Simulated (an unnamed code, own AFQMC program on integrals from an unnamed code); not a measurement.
Breaking Al4–O3 in C4H9AlO, singlet

```yaml
atoms:
  - { symbol: C, position_ang: [-2.0289, -1.9031, 1.6380] }
  - { symbol: C, position_ang: [-1.2982, -1.4074, 0.6352] }
  - { symbol: O, position_ang: [-0.5115, -0.3311, 0.7410] }
  - { symbol: Al, position_ang: [0.5462, 0.5975, -0.2604] }
  - { symbol: C, position_ang: [1.3935, 2.0991, 0.6406] }
  - { symbol: C, position_ang: [0.7633, 0.0420, -2.1202] }
  - { symbol: H, position_ang: [-2.6481, -2.7862, 1.4754] }
  - { symbol: H, position_ang: [-2.0188, -1.4371, 2.6261] }
  - { symbol: H, position_ang: [-1.3211, -1.8902, -0.3553] }
  - { symbol: H, position_ang: [1.9738, 2.7392, -0.0422] }
  - { symbol: H, position_ang: [0.6435, 2.7303, 1.1454] }
  - { symbol: H, position_ang: [2.0796, 1.7426, 1.4278] }
  - { symbol: H, position_ang: [1.1478, -0.9900, -2.1899] }
  - { symbol: H, position_ang: [-0.2006, 0.0514, -2.6574] }
  - { symbol: H, position_ang: [1.4578, 0.6926, -2.6750] }
```

Products: C2H6Al (doublet; CH3–Al–CH3) and C2H3O (doublet; CH2–CH–O), each relaxed with PBE0/def2-SVP like the molecule; electronic energies without zero-point terms. Determinants: RHF, UHF and ROHF in that order.

Basis def2-SVP. Only valence electrons are correlated. The unnamed code and our own AFQMC program on the same integrals; the CISD trial comes from CCSD amplitudes, and released means the phaseless constraint is let go. ± is one standard error of the sampling. The errors of all members are added in quadrature.

No full CI on the walks' own integrals is used here. The released AFQMC energy serves as the reference, which it does only where one determinant dominates, the energy is flat over the last release times and near the phaseless one (40 meV or 2 meV an electron, half that with transition metals). On small molecules, where full CI could be run and the noise was under 10 meV, such values lay within 10 meV of it in 19 cases of 20, a flattering rate, since the rule was set on those same cases; what remains of the bias isn't in the error bar. Each member takes its own surest rung, up to full CI.

Errors are counted within def2-SVP, not against nature.

Cautions: C₄H₉AlO (singlet): the released value is read at 0.60 1/Eh with a noise of 24 meV, more than in the cases checked (meV from the phaseless value at times in 1/Eh: -25 ± 17 at 0.20, 1 ± 18 at 0.40, -15 ± 24 at 0.60); C₂H₆Al (doublet): the released energies are still falling, so no released level is given (meV from the phaseless value at times in 1/Eh: -8 ± 6 at 0.24, -10 ± 5 at 0.50, -18 ± 6 at 1.00), though the last usable value meets CCSDT(Q) within the noise.

Reference (AFQMC with the constraint released): 404.5 ± 2.4 kJ/mol.

```tsv
level	bond energy (kJ/mol)	error against released AFQMC (kJ/mol)
HF	348.1	-56.4 ± 2.4
MP2	416.6	12.1 ± 2.4
CCSD	401.6	-2.9 ± 2.4
CCSD(T)	404.3	-0.1 ± 2.4
ph-AFQMC/CISD	404.7 ± 1.6	0.3 ± 2.8
```

Correlation beyond CCSD(T) changes it by less than twice the noise. The perturbative (T) step is worth +2.7 kJ/mol.

Released energies are given only where the last usable release times agree within the noise; a slower fall can still hide under it.

Cost, on AMD EPYC 7R13 (Zen 3): PBE/def2-SVP in the unnamed code (2 runs, 9 to 15 atoms), 1.8 to 5.5 s each on one thread; PBE0/def2-SVP in the unnamed code (2 runs, 9 to 15 atoms), 2.4 to 7 s each on one thread; CCSD(T)/def2-SVP in the unnamed code (2 runs, 9 to 15 atoms), 4 to 5.5 s each on one NVIDIA H100 GPU, with one thread; CCSDT(Q)/def2-SVP in the unnamed code (9 atoms), 42 s on one NVIDIA H100 GPU, with one thread. The times give a sense of scale, and aren't a controlled comparison. The hosts and some GPUs were shared with other jobs. The unnamed code was a development build.
